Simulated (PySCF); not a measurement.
Gas-phase reaction: 4 B + O2 ⇌ 2 B2O

Energies from PySCF, thermal terms from the rigid-rotor harmonic-oscillator model, ideal gas at 1 bar. 'Table' is the NASA 1993 thermochemical table (part measured, part estimated). After a fit of one offset per element over all species, the range-separated, M06-2X, PBE0/def2-QZVP and CCSD(T)/def2-TZVPP enthalpies, where run, lie to one side of the table for B2O (+77 kJ/mol): a fault of the table's entry, another state or a shared error of the levels is possible; this was not checked at source. S°(298 K) at PBE0/def2-TZVP differs from the NASA 1993 table for B2O (+19 J/mol/K); whether the harmonic model or the table's entry is off was not settled. † marks an energy on the PBE0/def2-TZVP geometry and frequencies; other levels use their own. CCSD(T) freezes the core. 6-31G* has spherical d functions here. Open shells (unrestricted): B (multiplicity 2, electronic degeneracy 6), O2 (multiplicity 3); the rest are closed-shell singlets. Spin-orbit splitting is ignored; it lowers the true energy and changes the entropy of B. For this reaction the table lies outside the span of B3LYP, CCSD(T), M06-2X, MP2, PBE0, r2SCAN, ωB97M-V, ωB97X-V in their largest bases here; which side is off was not settled. CCSD(T) isn't extrapolated to the basis-set limit; its ΔH°(298 K) is -1876.7 kJ in def2-SVP and -1876.0 kJ in def2-TZVPP. The harmonic model lacks anharmonicity and excited electronic states, which grow with temperature; levels with a mode under 35 cm⁻¹ are left out. Strong static correlation: B2O. Soft modes under 120 cm⁻¹ make the harmonic entropy rough for B2O. The table's entry may be an old estimate for B2O (not checked at source).

```csv
level,"ΔH°(298 K), kJ",minus table,"ΔG°(1800 K), kJ"
table,-2047.5,-,-1353.1
CCSD(T)/def2-SVP†,-1876.7,170.8,-1277.1
CCSD(T)/def2-TZVPP†,-1876.0,171.5,-1276.5
HF/6-31G*,-1640.7,406.8,-993.5
PBE/def2-TZVP†,-1894.4,153.1,-1294.8
PBE0/def2-QZVP†,-1893.7,153.8,-1294.1
PBE0/def2-SVP†,-1916.2,131.3,-1316.7
```
